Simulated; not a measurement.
Job for the program: R-PBE0/def2-TZVPP on C4H6 (SMILES C=CC=C), a point of a torsion scan.

Input:
```yaml
crystal:
  periodic: [false, false, false]
  atoms:
    - {symbol: C, position_ang: [1.28203020, 1.12376289, 0.66553244]}
    - {symbol: C, position_ang: [0.49999362, 0.06496185, 0.52873900]}
    - {symbol: C, position_ang: [-0.50500061, -0.06389353, -0.52928593]}
    - {symbol: C, position_ang: [-0.49943171, -1.03860340, -1.42442979]}
    - {symbol: H, position_ang: [1.16703555, 1.99473769, 0.04079180]}
    - {symbol: H, position_ang: [2.05124682, 1.17252010, 1.41718196]}
    - {symbol: H, position_ang: [0.65926461, -0.81169021, 1.14503976]}
    - {symbol: H, position_ang: [-1.20876145, 0.75462353, -0.62124992]}
    - {symbol: H, position_ang: [-1.21640456, -1.08177722, -2.22638709]}
    - {symbol: H, position_ang: [0.21349478, -1.84572244, -1.37543517]}
basis:
  gaussian:
    orbitals: def2-TZVPP
hamiltonian:
  xc: {name: PBE0}
scf: {lower_state_search: off}
```

The head of its log:

```
WARN dft: RAYON_NUM_THREADS=2 ignored (pool sized by the plan → 2); use --threads N
Functional definition: PBE0
these checks for a lower state are left out or cut short: stability, starts, cluster_reference, orbital_swaps, neighbouring_geometries, increment
integrals: 0.09 GiB planned
1074 factors; their error is unknown
mean field: 0.97 GiB planned
mean field evaluation 1: about -4232.8850 eV, gradient 5.7e1 eV
mean field evaluation 2: about -4232.0465 eV, gradient 5.8e1 eV
```

### Question
Predict the final total energy.

### Answer
-155.8409 hartree.
